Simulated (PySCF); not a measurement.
Several species in one continuum solvent.

Computed with PySCF at wB97X-D/pcSseg-2, non-relativistic, each on one gas-phase PBE0-D3(BJ)/def2-TZVP geometry that isn't relaxed in the solvent. The solvent is an IEF-PCM continuum (cavity from Bondi-type radii × 1.2). The model holds no explicit solvent molecules, cavitation or dispersion.

**Question.** Order them by E(solvent) − E(gas) in chloroform (ε = 4.711), most negative first (kcal/mol).
A. `[OH:1][BH:2][F:3]` with H–O1–B2–F3 0° (hydroxyfluoroborane)
B. C-cyanomethanimine (`[H]/N=C\C#N`)
C. N-cyanomethanimine (`C(N=C)#N`)
D. `C#CC(C)C`

**Answer.** C (-5.8), B (-5.1), A (-2.9), D (-2.3).

```csv
SMILES,charge,ΔE (kcal/mol),polarisation term (kcal/mol),HOMO shift (eV),dipole gas (D),dipole solvent (D),atoms
C=NC#N,0,-5.8,-7.1,+0.03,4.64,5.79,6
[H]/N=C\C#N,0,-5.1,-5.7,+0.15,1.42,1.73,6
OBF,0,-2.9,-3.1,+0.04,1.05,1.22,5
C#CC(C)C,0,-2.3,-2.5,-0.10,0.80,1.05,13
```

The polarisation term is half the interaction of the solute with the induced surface charges.

Note: wB97X-D ran without an empirical dispersion term, which enters the total energy and its gradient alone.

Cost: 8 timed runs behind this (wB97X-D/pcSseg-2 NMR shielding; inputs of 5 to 13 atoms) took 7.8 to 31 s of wall time each (median 16 s), on one thread of Arm Neoverse N1 or Intel Xeon 6975P-C. The hosts were shared with other jobs, which can slow a run.
